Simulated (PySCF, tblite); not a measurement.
# C2H6: changes of charge, part 3 of 3

tblite 0.8.0 and PySCF 2.14.0. Atoms count from 0.

### Step 21. Single point (C2H6+ (doublet)): wavefunction

Geometry: PBE0-D3(BJ)/def2-SVP, that of another charge or spin state.

The job: settings as JSON, then the geometry in Å.

```
{"job": {"kind": "sp", "xc": "MP2", "basis": "ma-def2-TZVP", "grid": 2}, "charge": 1, "multiplicity": 2}
C     -0.750163     0.103646    -0.022529
C      0.754765    -0.098921     0.010272
H     -1.234258    -0.570870    -0.746178
H     -1.014265     1.133962    -0.308375
H     -1.206574    -0.089967     0.960960
H      1.018857    -1.129170     0.296368
H      1.238915     0.575761     0.733728
H      1.211147     0.094412    -0.973284
```

Method: wavefunction single point, frozen core, gas phase.

Standard output:

```text
final grid: 54648 points
cycle   1  E = -78.8072837010  dE = -3.121e-02  |g| = 9.295e-02  |ddm| = 2.195e-01
cycle   2  E = -78.8114452685  dE = -4.162e-03  |g| = 3.483e-02  |ddm| = 7.415e-02
cycle   3  E = -78.8121870166  dE = -7.417e-04  |g| = 1.173e-02  |ddm| = 2.355e-02
cycle   4  E = -78.8124214744  dE = -2.345e-04  |g| = 4.178e-03  |ddm| = 2.040e-02
cycle   5  E = -78.8124988386  dE = -7.736e-05  |g| = 3.470e-03  |ddm| = 7.973e-03
cycle   6  E = -78.8125652338  dE = -6.640e-05  |g| = 3.408e-03  |ddm| = 6.550e-03
cycle   7  E = -78.8126078946  dE = -4.266e-05  |g| = 3.426e-03  |ddm| = 4.140e-03
cycle   8  E = -78.8123654424  dE =  2.425e-04  |g| = 3.275e-03  |ddm| = 2.414e-02
cycle   9  E = -78.8120156576  dE =  3.498e-04  |g| = 3.268e-03  |ddm| = 3.896e-02
cycle  10  E = -78.8120053923  dE =  1.027e-05  |g| = 3.384e-03  |ddm| = 1.125e-03
cycle  11  E = -78.8117736599  dE =  2.317e-04  |g| = 3.294e-03  |ddm| = 3.641e-02
cycle  12  E = -78.8117937199  dE = -2.006e-05  |g| = 2.605e-03  |ddm| = 7.134e-03
cycle  13  E = -78.8121013573  dE = -3.076e-04  |g| = 6.503e-03  |ddm| = 4.675e-02
cycle  14  E = -78.8120905511  dE =  1.081e-05  |g| = 6.395e-03  |ddm| = 4.210e-03
cycle  15  E = -78.8121769004  dE = -8.635e-05  |g| = 5.931e-03  |ddm| = 1.264e-02
cycle  16  E = -78.8119525844  dE =  2.243e-04  |g| = 2.347e-03  |ddm| = 4.169e-02
cycle  17  E = -78.8121776116  dE = -2.250e-04  |g| = 2.230e-03  |ddm| = 4.511e-02
cycle  18  E = -78.8122518953  dE = -7.428e-05  |g| = 3.383e-03  |ddm| = 2.596e-02
cycle  19  E = -78.8122428043  dE =  9.091e-06  |g| = 2.662e-03  |ddm| = 5.645e-03
cycle  20  E = -78.8122755976  dE = -3.279e-05  |g| = 2.416e-03  |ddm| = 1.235e-02
cycle  21  E = -78.8123052580  dE = -2.966e-05  |g| = 6.982e-04  |ddm| = 1.132e-02
cycle  22  E = -78.8123311360  dE = -2.588e-05  |g| = 7.063e-04  |ddm| = 2.189e-02
cycle  23  E = -78.8123293659  dE =  1.770e-06  |g| = 9.259e-04  |ddm| = 3.093e-03
cycle  24  E = -78.8123324064  dE = -3.041e-06  |g| = 4.069e-04  |ddm| = 4.104e-03
cycle  25  E = -78.8123318039  dE =  6.026e-07  |g| = 5.779e-04  |ddm| = 1.861e-03
cycle  26  E = -78.8123326705  dE = -8.667e-07  |g| = 2.250e-04  |ddm| = 1.892e-03
cycle  27  E = -78.8123321694  dE =  5.011e-07  |g| = 1.658e-04  |ddm| = 1.242e-03
cycle  28  E = -78.8123309467  dE =  1.223e-06  |g| = 5.897e-05  |ddm| = 4.269e-03
cycle  29  E = -78.8123308756  dE =  7.109e-08  |g| = 2.538e-05  |ddm| = 1.512e-03
cycle  30  E = -78.8123308733  dE =  2.266e-09  |g| = 9.574e-06  |ddm| = 3.054e-04
converged SCF energy = -78.8123308733
E(HF, exact integrals) = -78.8123355959
E(MP2) = -79.1523354328
```

Wall time 3.3 s (1 thread of Intel Xeon Platinum 8488C, shared host); peak memory 0.54 GiB.

### Step 22. Single point (C2H6): wavefunction

Geometry: PBE0-D3(BJ)/def2-SVP, that of another charge or spin state.

The job: settings as JSON, then the geometry in Å.

```
{"job": {"kind": "sp", "xc": "MP2", "basis": "ma-def2-TZVP", "grid": 2}, "charge": 0, "multiplicity": 1}
C     -0.690858     0.173303    -0.049490
C      0.700007    -0.164061     0.024574
H     -1.308829    -0.612569    -0.609721
H     -0.971291     1.193248    -0.336078
H     -1.285809    -0.195015     0.858037
H      0.980496    -1.184060     0.310890
H      1.317732     0.621533     0.585684
H      1.295527     0.205241    -0.882117
```

With the program's defaults for keys left out, this is: wavefunction single point, frozen core, gas phase.

Standard output:

```text
final grid: 54648 points
cycle   1  E = -79.1968459422  dE =  8.190e-02  |g| = 2.275e-01  |ddm| = 1.606e+00
cycle   2  E = -79.2146424813  dE = -1.780e-02  |g| = 6.220e-02  |ddm| = 1.766e-01
cycle   3  E = -79.2160311981  dE = -1.389e-03  |g| = 2.253e-02  |ddm| = 6.055e-02
cycle   4  E = -79.2161741627  dE = -1.430e-04  |g| = 3.190e-03  |ddm| = 1.528e-02
cycle   5  E = -79.2161800206  dE = -5.858e-06  |g| = 7.294e-04  |ddm| = 5.931e-03
cycle   6  E = -79.2161803764  dE = -3.558e-07  |g| = 1.635e-04  |ddm| = 1.934e-03
cycle   7  E = -79.2161803967  dE = -2.037e-08  |g| = 1.854e-05  |ddm| = 6.099e-04
cycle   8  E = -79.2161803970  dE = -2.372e-10  |g| = 3.316e-06  |ddm| = 5.346e-05
converged SCF energy = -79.2161803970
E(HF, exact integrals) = -79.2162019815
E(MP2) = -79.5749742614
```

Run time: 1.4 s. Hardware: 1 thread of Intel Xeon Platinum 8488C, shared host; peak memory 0.54 GiB.

### Step 23. Single point (C2H6+ (doublet)): wavefunction

Geometry: PBE0-D3(BJ)/def2-SVP.

Settings changed since step 22:

```diff
@@ -1,2 +1,2 @@
-{"job": {"kind": "sp", "xc": "MP2", "basis": "ma-def2-TZVP", "grid": 2}, "charge": 0, "multiplicity": 1}
+{"job": {"kind": "sp", "xc": "MP2", "basis": "ma-def2-TZVP", "grid": 2}, "charge": 1, "multiplicity": 2}
 C     -0.690858     0.173303    -0.049490
```

With the program's defaults for keys left out, this is: wavefunction single point, frozen core, gas phase.

Standard output:

```text
final grid: 54648 points
cycle   1  E = -78.8380734265  dE = -2.931e-02  |g| = 9.378e-02  |ddm| = 2.250e-01
cycle   2  E = -78.8422084806  dE = -4.135e-03  |g| = 3.743e-02  |ddm| = 7.984e-02
cycle   3  E = -78.8430263104  dE = -8.178e-04  |g| = 1.136e-02  |ddm| = 2.537e-02
cycle   4  E = -78.8432169230  dE = -1.906e-04  |g| = 3.194e-03  |ddm| = 2.130e-02
cycle   5  E = -78.8432375744  dE = -2.065e-05  |g| = 1.138e-03  |ddm| = 6.260e-03
cycle   6  E = -78.8432405016  dE = -2.927e-06  |g| = 2.622e-04  |ddm| = 2.756e-03
cycle   7  E = -78.8432406220  dE = -1.204e-07  |g| = 8.293e-05  |ddm| = 5.498e-04
cycle   8  E = -78.8432406342  dE = -1.219e-08  |g| = 2.913e-05  |ddm| = 1.524e-04
cycle   9  E = -78.8432406360  dE = -1.875e-09  |g| = 1.082e-05  |ddm| = 6.447e-05
converged SCF energy = -78.8432406360
E(HF, exact integrals) = -78.8432596944
E(MP2) = -79.1805718090
```

It took 2.3 s on 1 thread of Intel Xeon Platinum 8488C, shared host; peak memory 0.54 GiB.

### Step 24. Changes of charge: MP2/ma-def2-TZVP

This step combines the energies above: geometries from PBE0-D3(BJ)/def2-SVP, zero-point and thermal terms from PBE0-D3(BJ)/def2-SVP.

The job: settings as JSON, then the geometry in Å.

```
{"job": {"kind": "rx", "dirs": [1], "geom": {"xc": "PBE0", "basis": "def2-SVP", "d3": "d3bj", "grid": 1}, "hess": 1, "level": {"xc": "MP2", "basis": "ma-def2-TZVP"}}, "charge": 0, "multiplicity": 1}
C     -0.750163     0.103646    -0.022529
C      0.754765    -0.098921     0.010272
H     -1.234258    -0.570870    -0.746178
H     -1.014265     1.133962    -0.308375
H     -1.206574    -0.089967     0.960960
H      1.018857    -1.129170     0.296368
H      1.238915     0.575761     0.733728
H      1.211147     0.094412    -0.973284
```

Output (the driver's rows laid out field by field):

```text
ionisation and electron attachment, MP2/ma-def2-TZVP // PBE0-D3(BJ)/def2-SVP

row 1
  change                  oxidation
  charge                  1
  multiplicity            2
  vertical_ev             12.5213
  vertical_s2             0.771
  formula                 C2H6
  kept                    yes
  pieces                  1
  point_group             C2h
  adiabatic_electronic_ev 11.7529
  adiabatic_ev            11.4589
  free_energy_ev          11.4043
  s2                      0.772
  bonds_moved             0 1 1.519 1.433; 1 6 1.101 1.146; 0 2 1.101 1.146; 0 4 1.101 1.146
  spin_on                 1 C 0.176; 0 C 0.175; 6 H 0.168; 2 H 0.167
  charge_moved            6 H 0.174; 2 H 0.174; 7 H 0.174; 4 H 0.174
  vertical_back_ev        10.7322
  relaxation_parent_ev    1.0207
  relaxation_ion_ev       0.7684
  reorganisation_ev       1.7891
```

It took 9 s on 1 thread of Intel Xeon Platinum 8488C, shared host; peak memory 0.54 GiB.

Energy taken up on oxidation, or given off on reduction (eV; adiabatic with zero-point energy):

```
                    change  product  vertical  adiabatic  free energy  reorganisation  ⟨S²⟩
oxidation (multiplicity 2)     C2H6     12.52      11.46        11.40            1.79  0.77
```

On oxidation to multiplicity 2 charge changes most on H6 (+0.17 e), H2 (+0.17 e), H7 (+0.17 e); the spin sits on C1 (0.18), C0 (0.17), H6 (0.17); the bond C0–C1 goes from 1.519 to 1.433 Å.

### Step 25. Single point (C2H6): HF/ma-def2-TZVP

Geometry: PBE0-D3(BJ)/def2-SVP.

The job: settings as JSON, then the geometry in Å.

```
{"job": {"kind": "sp", "xc": "HF", "basis": "ma-def2-TZVP", "grid": 2}, "charge": 0, "multiplicity": 1}
C     -0.750163     0.103646    -0.022529
C      0.754765    -0.098921     0.010272
H     -1.234258    -0.570870    -0.746178
H     -1.014265     1.133962    -0.308375
H     -1.206574    -0.089967     0.960960
H      1.018857    -1.129170     0.296368
H      1.238915     0.575761     0.733728
H      1.211147     0.094412    -0.973284
```

Standard output:

```text
final grid: 54648 points
cycle   1  E = -79.2408720384  dE =  2.744e-03  |g| = 2.241e-01  |ddm| = 1.567e+00
cycle   2  E = -79.2576223300  dE = -1.675e-02  |g| = 5.894e-02  |ddm| = 1.592e-01
cycle   3  E = -79.2588636059  dE = -1.241e-03  |g| = 1.799e-02  |ddm| = 5.450e-02
cycle   4  E = -79.2589536053  dE = -9.000e-05  |g| = 2.556e-03  |ddm| = 1.136e-02
cycle   5  E = -79.2589571275  dE = -3.522e-06  |g| = 4.732e-04  |ddm| = 4.659e-03
cycle   6  E = -79.2589572762  dE = -1.487e-07  |g| = 1.045e-04  |ddm| = 1.267e-03
cycle   7  E = -79.2589572840  dE = -7.796e-09  |g| = 9.260e-06  |ddm| = 4.049e-04
converged SCF energy = -79.2589572840
```

It took 0.32 s on 1 thread of Intel Xeon Platinum 8488C, shared host; peak memory 0.54 GiB.

### Step 26. Single point (C2H6+ (doublet)): HF/ma-def2-TZVP

Geometry: PBE0-D3(BJ)/def2-SVP, that of another charge or spin state.

Settings changed since step 25:

```diff
@@ -1,2 +1,2 @@
-{"job": {"kind": "sp", "xc": "HF", "basis": "ma-def2-TZVP", "grid": 2}, "charge": 0, "multiplicity": 1}
+{"job": {"kind": "sp", "xc": "HF", "basis": "ma-def2-TZVP", "grid": 2}, "charge": 1, "multiplicity": 2}
 C     -0.750163     0.103646    -0.022529
```

Standard output:

```text
final grid: 54648 points
cycle   1  E = -78.8072837010  dE = -3.121e-02  |g| = 9.295e-02  |ddm| = 2.195e-01
cycle   2  E = -78.8114452685  dE = -4.162e-03  |g| = 3.483e-02  |ddm| = 7.415e-02
cycle   3  E = -78.8121870166  dE = -7.417e-04  |g| = 1.173e-02  |ddm| = 2.355e-02
cycle   4  E = -78.8124214744  dE = -2.345e-04  |g| = 4.178e-03  |ddm| = 2.040e-02
cycle   5  E = -78.8124988386  dE = -7.736e-05  |g| = 3.470e-03  |ddm| = 7.973e-03
cycle   6  E = -78.8125652338  dE = -6.640e-05  |g| = 3.408e-03  |ddm| = 6.550e-03
cycle   7  E = -78.8126078946  dE = -4.266e-05  |g| = 3.426e-03  |ddm| = 4.140e-03
cycle   8  E = -78.8123654424  dE =  2.425e-04  |g| = 3.275e-03  |ddm| = 2.414e-02
cycle   9  E = -78.8120156576  dE =  3.498e-04  |g| = 3.268e-03  |ddm| = 3.896e-02
cycle  10  E = -78.8120053923  dE =  1.027e-05  |g| = 3.384e-03  |ddm| = 1.125e-03
cycle  11  E = -78.8117736599  dE =  2.317e-04  |g| = 3.294e-03  |ddm| = 3.641e-02
cycle  12  E = -78.8117937199  dE = -2.006e-05  |g| = 2.605e-03  |ddm| = 7.134e-03
cycle  13  E = -78.8121013573  dE = -3.076e-04  |g| = 6.503e-03  |ddm| = 4.675e-02
cycle  14  E = -78.8120905511  dE =  1.081e-05  |g| = 6.395e-03  |ddm| = 4.210e-03
cycle  15  E = -78.8121769004  dE = -8.635e-05  |g| = 5.931e-03  |ddm| = 1.264e-02
cycle  16  E = -78.8119525844  dE =  2.243e-04  |g| = 2.347e-03  |ddm| = 4.169e-02
cycle  17  E = -78.8121776116  dE = -2.250e-04  |g| = 2.230e-03  |ddm| = 4.511e-02
cycle  18  E = -78.8122518953  dE = -7.428e-05  |g| = 3.383e-03  |ddm| = 2.596e-02
cycle  19  E = -78.8122428043  dE =  9.091e-06  |g| = 2.662e-03  |ddm| = 5.645e-03
cycle  20  E = -78.8122755976  dE = -3.279e-05  |g| = 2.416e-03  |ddm| = 1.235e-02
cycle  21  E = -78.8123052580  dE = -2.966e-05  |g| = 6.982e-04  |ddm| = 1.132e-02
cycle  22  E = -78.8123311360  dE = -2.588e-05  |g| = 7.063e-04  |ddm| = 2.189e-02
cycle  23  E = -78.8123293659  dE =  1.770e-06  |g| = 9.259e-04  |ddm| = 3.093e-03
cycle  24  E = -78.8123324064  dE = -3.041e-06  |g| = 4.069e-04  |ddm| = 4.104e-03
cycle  25  E = -78.8123318039  dE =  6.026e-07  |g| = 5.779e-04  |ddm| = 1.861e-03
cycle  26  E = -78.8123326705  dE = -8.667e-07  |g| = 2.250e-04  |ddm| = 1.892e-03
cycle  27  E = -78.8123321694  dE =  5.011e-07  |g| = 1.658e-04  |ddm| = 1.242e-03
cycle  28  E = -78.8123309467  dE =  1.223e-06  |g| = 5.897e-05  |ddm| = 4.269e-03
cycle  29  E = -78.8123308756  dE =  7.109e-08  |g| = 2.538e-05  |ddm| = 1.512e-03
cycle  30  E = -78.8123308733  dE =  2.266e-09  |g| = 9.574e-06  |ddm| = 3.054e-04
converged SCF energy = -78.8123308733
```

It took 1.1 s on 1 thread of Intel Xeon Platinum 8488C, shared host; peak memory 0.54 GiB.

### Step 27. Single point (C2H6): HF/ma-def2-TZVP

Geometry: PBE0-D3(BJ)/def2-SVP, that of another charge or spin state.

The job: settings as JSON, then the geometry in Å.

```
{"job": {"kind": "sp", "xc": "HF", "basis": "ma-def2-TZVP", "grid": 2}, "charge": 0, "multiplicity": 1}
C     -0.690858     0.173303    -0.049490
C      0.700007    -0.164061     0.024574
H     -1.308829    -0.612569    -0.609721
H     -0.971291     1.193248    -0.336078
H     -1.285809    -0.195015     0.858037
H      0.980496    -1.184060     0.310890
H      1.317732     0.621533     0.585684
H      1.295527     0.205241    -0.882117
```

Standard output:

```text
final grid: 54648 points
cycle   1  E = -79.1968459422  dE =  8.190e-02  |g| = 2.275e-01  |ddm| = 1.606e+00
cycle   2  E = -79.2146424813  dE = -1.780e-02  |g| = 6.220e-02  |ddm| = 1.766e-01
cycle   3  E = -79.2160311981  dE = -1.389e-03  |g| = 2.253e-02  |ddm| = 6.055e-02
cycle   4  E = -79.2161741627  dE = -1.430e-04  |g| = 3.190e-03  |ddm| = 1.528e-02
cycle   5  E = -79.2161800206  dE = -5.858e-06  |g| = 7.294e-04  |ddm| = 5.931e-03
cycle   6  E = -79.2161803764  dE = -3.558e-07  |g| = 1.635e-04  |ddm| = 1.934e-03
cycle   7  E = -79.2161803967  dE = -2.037e-08  |g| = 1.854e-05  |ddm| = 6.099e-04
cycle   8  E = -79.2161803970  dE = -2.372e-10  |g| = 3.316e-06  |ddm| = 5.346e-05
converged SCF energy = -79.2161803970
```

It took 0.35 s on 1 thread of Intel Xeon Platinum 8488C, shared host; peak memory 0.54 GiB.

### Step 28. Single point (C₂H₆+ (doublet)): HF/ma-def2-TZVP

Geometry: PBE0-D3(BJ)/def2-SVP.

Settings changed since step 27:

```diff
@@ -1,2 +1,2 @@
-{"job": {"kind": "sp", "xc": "HF", "basis": "ma-def2-TZVP", "grid": 2}, "charge": 0, "multiplicity": 1}
+{"job": {"kind": "sp", "xc": "HF", "basis": "ma-def2-TZVP", "grid": 2}, "charge": 1, "multiplicity": 2}
 C     -0.690858     0.173303    -0.049490
```

Standard output:

```text
final grid: 54648 points
cycle   1  E = -78.8380734265  dE = -2.931e-02  |g| = 9.378e-02  |ddm| = 2.250e-01
cycle   2  E = -78.8422084806  dE = -4.135e-03  |g| = 3.743e-02  |ddm| = 7.984e-02
cycle   3  E = -78.8430263104  dE = -8.178e-04  |g| = 1.136e-02  |ddm| = 2.537e-02
cycle   4  E = -78.8432169230  dE = -1.906e-04  |g| = 3.194e-03  |ddm| = 2.130e-02
cycle   5  E = -78.8432375744  dE = -2.065e-05  |g| = 1.138e-03  |ddm| = 6.260e-03
cycle   6  E = -78.8432405016  dE = -2.927e-06  |g| = 2.622e-04  |ddm| = 2.756e-03
cycle   7  E = -78.8432406220  dE = -1.204e-07  |g| = 8.293e-05  |ddm| = 5.498e-04
cycle   8  E = -78.8432406342  dE = -1.219e-08  |g| = 2.913e-05  |ddm| = 1.524e-04
cycle   9  E = -78.8432406360  dE = -1.875e-09  |g| = 1.082e-05  |ddm| = 6.447e-05
converged SCF energy = -78.8432406360
```

It took 0.48 s on 1 thread of Intel Xeon Platinum 8488C, shared host; peak memory 0.54 GiB.

### Step 29. Changes of charge: HF/ma-def2-TZVP

This step combines the energies above: geometries from PBE0-D3(BJ)/def2-SVP, zero-point and thermal terms from PBE0-D3(BJ)/def2-SVP.

The job: settings as JSON, then the geometry in Å.

```
{"job": {"kind": "rx", "dirs": [1], "geom": {"xc": "PBE0", "basis": "def2-SVP", "d3": "d3bj", "grid": 1}, "hess": 1, "level": {"xc": "HF", "basis": "ma-def2-TZVP"}}, "charge": 0, "multiplicity": 1}
C     -0.750163     0.103646    -0.022529
C      0.754765    -0.098921     0.010272
H     -1.234258    -0.570870    -0.746178
H     -1.014265     1.133962    -0.308375
H     -1.206574    -0.089967     0.960960
H      1.018857    -1.129170     0.296368
H      1.238915     0.575761     0.733728
H      1.211147     0.094412    -0.973284
```

Output (the driver's rows laid out field by field):

```text
ionisation and electron attachment, HF/ma-def2-TZVP // PBE0-D3(BJ)/def2-SVP

row 1
  change                  oxidation
  charge                  1
  multiplicity            2
  vertical_ev             12.1533
  vertical_s2             0.771
  formula                 C2H6
  kept                    yes
  pieces                  1
  point_group             C2h
  adiabatic_electronic_ev 11.3122
  adiabatic_ev            11.0182
  free_energy_ev          10.9636
  s2                      0.772
  bonds_moved             0 1 1.519 1.433; 1 6 1.101 1.146; 0 2 1.101 1.146; 0 4 1.101 1.146
  spin_on                 1 C 0.176; 0 C 0.175; 6 H 0.168; 2 H 0.167
  charge_moved            6 H 0.174; 2 H 0.174; 7 H 0.174; 4 H 0.174
  vertical_back_ev        10.1482
  relaxation_parent_ev    1.164
  relaxation_ion_ev       0.8411
  reorganisation_ev       2.0051
```

Wall time 2.5 s (1 thread of Intel Xeon Platinum 8488C, shared host); peak memory 0.54 GiB.

Energy taken up on oxidation, or given off on reduction (eV; adiabatic with zero-point energy):

```csv
change,product,vertical,adiabatic,free energy,reorganisation,⟨S²⟩
oxidation (multiplicity 2),C2H6,12.15,11.02,10.96,2.01,0.77
```

On oxidation to multiplicity 2 charge changes most on H6 (+0.17 e), H2 (+0.17 e), H7 (+0.17 e); the spin sits on C1 (0.18), C0 (0.17), H6 (0.17); the bond C0–C1 goes from 1.519 to 1.433 Å.

### Step 30. Results

What follows sums up all 3 parts.

```
                                    quantity                                  value
   strongest single infrared mode (GFN2-xTB)                   3040 cm⁻¹, 92 km/mol
                zero-point energy (GFN2-xTB)                          46.6 kcal/mol
                                 point group                                    D3d
        rotational constants (main isotopes)                79.69, 20.04, 20.04 GHz
ionisation energy (PBE0-D3(BJ)/ma-def2-TZVP)  vertical 12.13 eV, adiabatic 11.11 eV
    ionisation energy (CCSD(T)/ma-def2-TZVP)  vertical 12.56 eV, adiabatic 11.51 eV
        ionisation energy (MP2/ma-def2-TZVP)  vertical 12.52 eV, adiabatic 11.46 eV
         ionisation energy (HF/ma-def2-TZVP)  vertical 12.15 eV, adiabatic 11.02 eV
```

In words: No mode is imaginary among the 18: a minimum at this level. GFN2-xTB is a fitted tight-binding method: band positions and strengths are rough. Its intensities can rank the bands wrongly. The optimisation took 2 steps and gained 0.024 eV; among the close pairs (by a distance rule), C0–H4 changed most, from 1.088 to 1.101 Å (PBE0/def2-SVP). At PBE0-D3(BJ)/ma-def2-TZVP, relaxation with the zero-point term after oxidation moves the energy taken up from 12.13 eV (vertical) to 11.11 eV (adiabatic, with zero-point energy).
